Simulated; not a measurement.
Input (r2SCAN/def2-TZVP):

Input:
```yaml
crystal:
  periodic: [false, false, false]
  atoms:
    - {symbol: C, position_ang: [-0.00000000, -0.00000000, -1.11416072]}
    - {symbol: S, position_ang: [0.00000000, 0.00000000, 0.41781027]}
basis:
  gaussian:
    orbitals: def2-TZVP
hamiltonian:
  xc: {name: r2SCAN}
relax: {f_tol: 0.003, max_steps: 100}
```

Output:

```
Functional definition: r2SCAN
integrals: 0.01 GiB planned
441 factors; their error is unknown
mean field: 0.12 GiB planned
mean field evaluation 1: about -11862.9893 eV, gradient 4.9e1 eV
mean field evaluation 2: about -11835.4161 eV, gradient 9.8e1 eV
mean field evaluation 4: about -11869.2161 eV, gradient 2.4e0 eV
mean field evaluation 8: about -11869.2240 eV, gradient 4.4e-2 eV
mean field evaluation 16: about -11869.2192 eV, gradient 4.9e-6 eV
mean field -11869.21918908 eV, -436.1857599531 hartree, gradient 4.9e-6 eV, S^2 0.000000; 0 other end points of the search recorded, 0 dependent functions left out
the calculation of the forces begins
reference -11869.21919595 eV, -436.1857602055 hartree; 11, 11 occupied and 57, 57 virtual orbitals, 441 factors
relax step   1: F+E_penalty+E_count = -11869.21918908 eV  Δ(F+E_penalty+E_count) = +0.000e0 eV  max|allowed force component| = 2.198e-1 eV/Å  Δτ_max = 0.0000 Å  (28 SCF iters, accepted)
these checks for a lower state are left out or cut short: starts, cluster_reference, orbital_swaps, neighbouring_geometries, increment
integrals: 0.01 GiB planned
441 factors; their error is unknown
mean field: 0.12 GiB planned
mean field -11869.21952418 eV, -436.1857722678 hartree, gradient 2.6e-5 eV, S^2 0.000000; 0 other end points of the search recorded, 0 dependent functions left out
the calculation of the forces begins
reference -11869.21953105 eV, -436.1857725203 hartree; 11, 11 occupied and 57, 57 virtual orbitals, 441 factors
relax step   2: F+E_penalty+E_count = -11869.21952418 eV  Δ(F+E_penalty+E_count) = -3.351e-4 eV  max|allowed force component| = 1.052e-1 eV/Å  Δτ_max = 0.0010 Å  (31 SCF iters, accepted)
these checks for a lower state are left out or cut short: starts, cluster_reference, orbital_swaps, neighbouring_geometries, increment
integrals: 0.01 GiB planned
441 factors; their error is unknown
mean field: 0.12 GiB planned
mean field evaluation 32: about -11869.2196 eV, gradient 2.6e-5 eV
mean field -11869.21962474 eV, -436.1857759633 hartree, gradient 2.6e-5 eV, S^2 0.000000; 0 other end points of the search recorded, 0 dependent functions left out
the calculation of the forces begins
reference -11869.21963161 eV, -436.1857762158 hartree; 11, 11 occupied and 57, 57 virtual orbitals, 441 factors
relax step   3: F+E_penalty+E_count = -11869.21962474 eV  Δ(F+E_penalty+E_count) = -1.006e-4 eV  max|allowed force component| = 7.869e-4 eV/Å  Δτ_max = 0.0010 Å  (31 SCF iters, accepted)
integrals: 0.01 GiB planned
441 factors; their error is unknown
mean field: 0.12 GiB planned
mean field -11869.21962474 eV, -436.1857759633 hartree, gradient 2.7e-5 eV, S^2 0.000000; 1 other end points of the search recorded, 0 dependent functions left out
the calculation of the forces begins
reference -11869.21963161 eV, -436.1857762158 hartree; 11, 11 occupied and 57, 57 virtual orbitals, 441 factors
Total energy: -11869.21963161 eV, -436.1857762158 hartree
Atom 0 at     0.000000    -0.000000    -1.116143 Å, force    -0.000000    -0.000000    -0.000787 eV/Å
Atom 1 at    -0.000000     0.000000     0.419792 Å, force     0.000000     0.000000     0.000787 eV/Å
Dipole moment:    -0.000000     0.000000     0.403870 e Å
```
